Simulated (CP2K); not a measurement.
**PBE/6-31G(d) (spherical functions) run of C3H3NS (SMILES c1cscn1)**

What is the energy change on altering one bond length of C3H3NS at PBE/6-31G* (spherical functions)? 

The results are computed with CP2K 2026.2.

2 further runs of the same task are left out: 2 that didn't finish.

**1. The system as given**

C3H3NS: 8 atoms, total charge 0, spin state singlet. SMILES: `c1cscn1`. The shape is that of a PBE0-D4/def2-TZVP optimisation.

Bond lengths: C1–C2 1.361 Å, C2–S3 1.704 Å, S3–C4 1.716 Å, C1–N5 1.363 Å, C4–N5 1.296 Å, C1–H6 1.082 Å, C2–H7 1.079 Å, C4–H8 1.082 Å. Some angles: C1–C2–S3 109.5°, C2–C1–N5 115.8°, C2–S3–C4 89.4°, S3–C4–N5 115.0°, C1–N5–C4 110.4°, C1–C2–H7 128.7°, S3–C2–H7 121.8°, C2–C1–H6 124.8°, N5–C1–H6 119.4°, S3–C4–H8 121.0°.

**2. The energy at PBE/6-31G(d) (spherical functions)**

File run.inp:

```
&GLOBAL
  PROJECT run
  RUN_TYPE ENERGY
  PRINT_LEVEL MEDIUM
&END GLOBAL

&FORCE_EVAL
  METHOD QUICKSTEP
  &DFT
    BASIS_SET_FILE_NAME ./6_31gs.basis
    POTENTIAL_FILE_NAME POTENTIAL
    CHARGE 0
    MULTIPLICITY 1
    &QS
      METHOD GAPW
      EPS_DEFAULT 1.0E-10
    &END QS
    &MGRID
      CUTOFF 280
      REL_CUTOFF 50
      NGRIDS 4
    &END MGRID
    &POISSON
      PERIODIC NONE
      POISSON_SOLVER MULTIPOLE
    &END POISSON
    &SCF
      SCF_GUESS ATOMIC
      EPS_SCF 1.0E-07
      MAX_SCF 100
      ADDED_MOS 5
      &DIAGONALIZATION
        ALGORITHM STANDARD
      &END DIAGONALIZATION
      &MIXING
        METHOD DIRECT_P_MIXING
        ALPHA 0.4
      &END MIXING
    &END SCF
    &XC
      &XC_FUNCTIONAL
        &GGA_X_PBE
        &END GGA_X_PBE
        &GGA_C_PBE
        &END GGA_C_PBE
      &END XC_FUNCTIONAL
    &END XC
    &PRINT
      &MOMENTS
        PERIODIC F
        REFERENCE COM
        MAX_MOMENT 1
      &END MOMENTS
      &MO ON
        ENERGIES T
        OCCUPATION_NUMBERS T
        NDIGITS 6
        &EACH
          QS_SCF 0
        &END EACH
        ADD_LAST NUMERIC
      &END MO
      &LOWDIN ON
      &END LOWDIN
      &HIRSHFELD OFF
      &END HIRSHFELD
      &MO_MOLDEN ON
        NDIGITS 8
      &END MO_MOLDEN
    &END PRINT
  &END DFT
  &SUBSYS
    &CELL
      ABC [angstrom] 10.1 10.6 9.1
      PERIODIC NONE
    &END CELL
    &COORD
      UNIT bohr
      C     -0.5969645     1.5015764     0.8817462
      C      1.8831121     0.9078244     0.5455639
      S      2.1125248    -1.8557111    -1.0928286
      C     -1.1232532    -2.0170937    -1.2096137
      N     -2.2916709    -0.1623275    -0.1165961
      H     -1.2768879     3.1618898     1.8623251
      H      3.5343548     1.9303552     1.1633154
      H     -2.0669824    -3.5742280    -2.1393589
    &END COORD
    &TOPOLOGY
      &CENTER_COORDINATES
      &END CENTER_COORDINATES
    &END TOPOLOGY
    &KIND C
      BASIS_SET 6-31Gs
      POTENTIAL ALL
      LEBEDEV_GRID 194
      RADIAL_GRID 100
    &END KIND
    &KIND S
      BASIS_SET 6-31Gs
      POTENTIAL ALL
      LEBEDEV_GRID 194
      RADIAL_GRID 100
    &END KIND
    &KIND N
      BASIS_SET 6-31Gs
      POTENTIAL ALL
      LEBEDEV_GRID 194
      RADIAL_GRID 100
    &END KIND
    &KIND H
      BASIS_SET 6-31Gs
      POTENTIAL ALL
      LEBEDEV_GRID 194
      RADIAL_GRID 100
    &END KIND
  &END SUBSYS
&END FORCE_EVAL
```

Started as:

```bash
$ OMP_NUM_THREADS=1 cp2k.psmp -i run.inp -o run.out
```

Standard output:

```text
CP2K| version string:                                       CP2K version 2026.2
[...]
 GLOBAL| Method name                                                        CP2K
[...]
 GLOBAL| Run type                                                         ENERGY
[...]
 DFT| Spin restricted Kohn-Sham (RKS) calculation                            RKS
 DFT| Multiplicity                                                             1
[...]
 DFT| Charge                                                                   0
[...]
 FUNCTIONAL| GGA_X_PBE:
[...]
 FUNCTIONAL| GGA_C_PBE:
[...]
 QS| Method:                                                                GAPW
[...]
 QS| Density cutoff [a.u.]:                                                140.0
[...]
 QS| Relative density cutoff [a.u.]:                                        25.0
[...]
                             - Atoms:                                          8
[...]
                             - Spherical basis functions:                     80
[...]
 Number of electrons:                                                         44
[...]
     1 P_Mix/Diag. 0.40E+00    0.9     0.53322882      -569.7584867415 -5.70E+02
[...]
    19 DIIS/Diag.  0.51E-07    1.0     0.00000005      -568.6472525633 -4.55E-13
  *** SCF run converged in    19 steps ***
[...]
  Overlap energy of the core charge distribution:               0.00000743802306
  Self energy of the core charge distribution:               -311.31273060578644
  Core Hamiltonian energy:                                   -256.01486973591437
  Hartree energy:                                              90.19932402692640
  Exchange-correlation energy:                                -12.13994155352829
[...]
                     Mulliken Population Analysis
 #  Atom  Element  Kind  Atomic population                           Net charge
       1     C        1          5.981533                              0.018467
       2     C        1          6.373952                             -0.373952
       3     S        2         15.722629                              0.277371
       4     C        1          6.190282                             -0.190282
       5     N        3          7.277528                             -0.277528
       6     H        4          0.837974                              0.162026
       7     H        4          0.808133                              0.191867
       8     H        4          0.807968                              0.192032
 # Total charge                             44.000000                  0.000000
[...]
  Dipole moment [Debye]
    X=  0.1386329E+01 Y=  0.5711573E-01 Z=  0.4167248E-01  Total=      1.3881302
 ENERGY| Total FORCE_EVAL ( QS ) energy [hartree]           -568.647252563288248
[...]
```

Wall time 19 s (1 thread of Arm Neoverse V1, shared host); peak memory 0.56 GiB.

**3. The distorted shape**

File molecule.xyz:

```xyz
8

C     -0.136016     0.355340     0.207174
C      1.176384     0.041140     0.029274
S      1.297784    -1.421260    -0.837726
C     -0.414516    -1.506660    -0.899526
N     -1.032816    -0.525160    -0.321126
H     -0.675700     1.673200     0.985500
H      2.050184     0.582240     0.356174
H     -0.913916    -2.330660    -1.391526
```

File calc.inp:

```
&GLOBAL
    PROJECT calc
    RUN_TYPE ENERGY
    PRINT_LEVEL MEDIUM
&END GLOBAL

&FORCE_EVAL
    METHOD Quickstep
    &DFT
        BASIS_SET_FILE_NAME ./6_31gs.basis
        POTENTIAL_FILE_NAME POTENTIAL
        &QS
            METHOD GAPW
            EPS_DEFAULT 1.0E-10
        &END QS
        &MGRID
            CUTOFF 280
            REL_CUTOFF 50
            NGRIDS 4
        &END MGRID
        &POISSON
            PERIODIC NONE
            POISSON_SOLVER MULTIPOLE
        &END POISSON
        &SCF
            SCF_GUESS ATOMIC
            EPS_SCF 1.0E-06
            MAX_SCF 50
            &OT
                MINIMIZER DIIS
                PRECONDITIONER FULL_ALL
            &END OT
            &OUTER_SCF
                EPS_SCF 1.0E-06
                MAX_SCF 10
            &END OUTER_SCF
        &END SCF
        &XC
            &XC_FUNCTIONAL
                &GGA_X_PBE
                &END GGA_X_PBE
                &GGA_C_PBE
                &END GGA_C_PBE
            &END XC_FUNCTIONAL
        &END XC
        &PRINT
            &MOMENTS
                PERIODIC F
                REFERENCE COM
                MAX_MOMENT 1
            &END MOMENTS
            &MO_CUBES
                NLUMO 5
                NHOMO -1
                WRITE_CUBE F
            &END MO_CUBES
            &LOWDIN ON
            &END LOWDIN
            &HIRSHFELD OFF
            &END HIRSHFELD
            &MO_MOLDEN ON
                NDIGITS 8
                NLUMO 5
            &END MO_MOLDEN
        &END PRINT
    &END DFT
    &SUBSYS
        &CELL
            ABC 10.1 11 9.4
            PERIODIC NONE
        &END CELL
        &TOPOLOGY
            COORD_FILE_NAME molecule.xyz
            COORD_FILE_FORMAT XYZ
            &CENTER_COORDINATES
            &END CENTER_COORDINATES
        &END TOPOLOGY
        &KIND C
            BASIS_SET 6-31Gs
            POTENTIAL ALL
            LEBEDEV_GRID 194
            RADIAL_GRID 100
        &END KIND
        &KIND S
            BASIS_SET 6-31Gs
            POTENTIAL ALL
            LEBEDEV_GRID 194
            RADIAL_GRID 100
        &END KIND
        &KIND N
            BASIS_SET 6-31Gs
            POTENTIAL ALL
            LEBEDEV_GRID 194
            RADIAL_GRID 100
        &END KIND
        &KIND H
            BASIS_SET 6-31Gs
            POTENTIAL ALL
            LEBEDEV_GRID 194
            RADIAL_GRID 100
        &END KIND
    &END SUBSYS
&END FORCE_EVAL
```

Started as:

```bash
$ OMP_NUM_THREADS=1 cp2k.psmp calc.inp > calc.out
```

Standard output (excerpt; [...] marks lines left out):

```text
CP2K| version string:                                       CP2K version 2026.2
[...]
 GLOBAL| Method name                                                        CP2K
[...]
 GLOBAL| Run type                                                         ENERGY
[...]
 DFT| Spin restricted Kohn-Sham (RKS) calculation                            RKS
 DFT| Multiplicity                                                             1
[...]
 DFT| Charge                                                                   0
[...]
 FUNCTIONAL| GGA_X_PBE:
[...]
 FUNCTIONAL| GGA_C_PBE:
[...]
 QS| Method:                                                                GAPW
[...]
 QS| Density cutoff [a.u.]:                                                140.0
[...]
 QS| Relative density cutoff [a.u.]:                                        25.0
[...]
                             - Atoms:                                          8
[...]
                             - Spherical basis functions:                     80
[...]
 Number of electrons:                                                         44
[...]
     1 OT DIIS     0.15E+00    1.0     0.39319419      -538.3293120350 -5.38E+02
[...]
    16 OT DIIS     0.15E+00    1.0     0.00000098      -568.5743299539 -7.19E-10
  *** SCF run converged in    16 steps ***
[...]
  Overlap energy of the core charge distribution:               0.00000635854242
  Self energy of the core charge distribution:               -311.31273060578644
  Core Hamiltonian energy:                                   -256.33152389953813
  Hartree energy:                                              90.48819826851494
  Exchange-correlation energy:                                -12.01032932942661
[...]
                     Mulliken Population Analysis
 #  Atom  Element  Kind  Atomic population                           Net charge
       1     C        1          5.902136                              0.097864
       2     C        1          6.387849                             -0.387849
       3     S        2         15.709403                              0.290597
       4     C        1          6.189991                             -0.189991
       5     N        3          7.271550                             -0.271550
[...]
  Dipole moment [Debye]
    X=  0.1496567E+01 Y= -0.3420785E+00 Z= -0.1965522E+00  Total=      1.5476958
[...]
 HOMO - LUMO gap [eV] :    4.657290
 ENERGY| Total FORCE_EVAL ( QS ) energy [hartree]           -568.574329953931510
[...]
```

Wall time 72 s (1 thread of Arm Neoverse V1, shared host); peak memory 0.6 GiB.

**4. What came out**

At PBE/6-31G* (spherical functions):

```
                                                         quantity          value
                                        first shape: total energy  -568.64725 Eh
                                       first shape: dipole moment         1.39 D
                                         first shape: HOMO energy       -6.04 eV
                                         first shape: LUMO energy       -1.37 eV
                                       first shape: HOMO–LUMO gap        4.67 eV
                                    distorted shape: total energy  -568.57433 Eh
                                   distorted shape: dipole moment         1.55 D
                                     distorted shape: HOMO energy       -6.15 eV
                                     distorted shape: LUMO energy       -1.49 eV
                                   distorted shape: HOMO–LUMO gap        4.66 eV
energy change with the C1–H6 bond stretched from 1.082 to 1.623 Å       1.984 eV
```

What this shows: With the C1–H6 bond stretched from 1.082 to 1.623 Å the energy rises by 1.98 eV (46 kcal/mol). The first shape isn't relaxed at this level, so the change isn't measured from a minimum.
